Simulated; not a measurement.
Mulliken charges of C2H2N2, SMILES `C=NC#N` from PBE/def2-TZVPP (PBE0-D4/def2-TZVP geometry).

| atom | x (Å) | y (Å) | z (Å) | charge (e) |
| --- | --- | --- | --- | --- |
| C1 | -0.381 | 0.834 | -0.194 | -0.021 |
| N2 | -0.553 | -0.423 | -0.197 | -0.123 |
| C3 | 0.426 | -1.234 | 0.208 | -0.119 |
| N4 | 1.207 | -2.019 | 0.539 | 0.034 |
| H5 | 0.544 | 1.317 | 0.128 | 0.105 |
| H6 | -1.203 | 1.460 | -0.531 | 0.124 |

By hand: the dipole of these point charges (1 e Å = 4.8032 D).

Σ q r = (-0.026, 0.432, -0.031) e Å, of length 0.434 e Å = 2.08 D.

How does the dipole of the full density compare? (Estimate.)

Computed: (-0.286, 0.832, -0.148) e Å, 4.29 D; the point charges give 0.48 times that, at 16° from its direction.

Point charges leave out the atoms' own dipoles, such as those of lone pairs, and Mulliken's split depends on the basis, so the two needn't agree.

Wall-clock times of runs on this molecule (6 atoms): PBE0-D4/def2-TZVPP single point, 1.5 s; PBE0-D4/def2-TZVP relaxation, 15 s; PBE0-D4/def2-TZVP vibrational analysis, 42 s. They ran on 2 threads of Arm Neoverse V2. The hosts were shared, and the program was a development build.
